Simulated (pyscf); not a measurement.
PySCF, gas phase, ωB97X-D3(BJ)/def2-SVP geometries.

Problem. Estimate by transition-state theory the rate constant of `[CH3][Ga]([CH3])[O][SiH3]` + `[H][H]` -> `[CH3][GaH][CH3]` + `[OH][SiH3]` (singlet surface; Ga–O, H–H broken, Ga–H, H–O formed) at 600 K, with ωB97M-D3(BJ)/def2-TZVP energies (ideal gas, 1 atm, RRHO with modes under 100 cm⁻¹ raised to 100, one conformer, R ln 2 for chiral ones without a mode under 150 cm⁻¹; no tunnelling).

Solution. The electronic barrier is 24.3 kcal/mol and the thermal terms add +18.7, so ΔG‡ = 43.0 kcal/mol. With k_BT/h = 1.25e+13 s⁻¹ and RT = 1.192 kcal/mol, and a volume of 8.18e-20 cm³ per molecule at 1 atm, k = 2.2e-22 cm³ molecule⁻¹ s⁻¹. Wigner's tunnelling factor for 1302i cm⁻¹ would be 1.41, likely too low at so high a frequency. A shift of 1 kcal/mol in the barrier changes k by a factor 2.3. On the product side the descent ends in an adduct with a Ga–O contact, 13.9 kcal/mol under the separated species and 17.9 kcal/mol under the saddle at ωB97X-D3(BJ)/def2-TZVP. What is counted as broken (Ga–O) persists as a longer contact in the product adduct; parting that adduct is a step of its own. At the saddle there is also a short Ga–H contact that neither side keeps. This is the saddle that the search found; another between the same sides may lie lower. Elements up to Kr have no core potential and no relativistic terms here.
